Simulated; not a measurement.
Job for the program: R-r2SCAN/def2-TZVPPD on H2S (SMILES S) with ghost functions, monomers drawn apart or pushed together. Files ending in .json are basis or fitting sets from the Basis Set Exchange.

Input:
```yaml
crystal:
  periodic: [false, false, false]
  atoms:
    - {symbol: S, position_ang: [-0.31625139, 0.11783703, -0.45729565]}
    - {symbol: H, position_ang: [-0.22977986, 1.43462952, -0.20979202]}
    - {symbol: H, position_ang: [0.59313329, -0.17891188, 0.48813437]}
basis:
  gaussian:
    orbitals: def2-TZVPPD.json
    ghost_atoms:
      - {symbol: C, position_ang: [-0.62934311, -0.92796394, 4.34428471]}
      - {symbol: Cl, position_ang: [1.16091314, -0.86009169, 4.18303217]}
      - {symbol: H, position_ang: [-1.06066778, -0.69290530, 3.37559863]}
      - {symbol: H, position_ang: [-0.90114538, -1.93133157, 4.65703036]}
      - {symbol: H, position_ang: [-0.92754030, -0.19852938, 5.09090630]}
hamiltonian:
  xc: {name: r2SCAN}
scf: {lower_state_search: off}
```

Program output:

```
WARN dft: RAYON_NUM_THREADS=1 ignored (pool sized by the plan → 1); use --threads N
Functional definition: r2SCAN
these checks for a lower state are left out or cut short: stability, starts, cluster_reference, orbital_swaps, neighbouring_geometries, increment
integrals: 0.13 GiB planned
1071 factors; their error is unknown
mean field: 0.88 GiB planned
mean field evaluation 1: about -10866.9782 eV, gradient 1.5e1 eV
mean field evaluation 2: about -10867.1140 eV, gradient 1.5e1 eV
mean field evaluation 4: about -10867.5635 eV, gradient 6.7e-1 eV
mean field evaluation 8: about -10867.5506 eV, gradient 2.2e-3 eV
mean field -10867.55058790 eV, -399.3751178150 hartree, gradient 1.1e-6 eV, S^2 0.000000; 0 other end points of the search recorded, 0 dependent functions left out
reference -10867.55060623 eV, -399.3751184885 hartree; 9, 9 occupied and 215, 215 virtual orbitals, 1071 factors
Total energy: -10867.55060623 eV, -399.3751184885 hartree
Checks for a lower state left out: stability, starts, cluster_reference, orbital_swaps, neighbouring_geometries, increment
```

Self-consistency was reached.

Cost: very roughly 2.3 core-seconds.
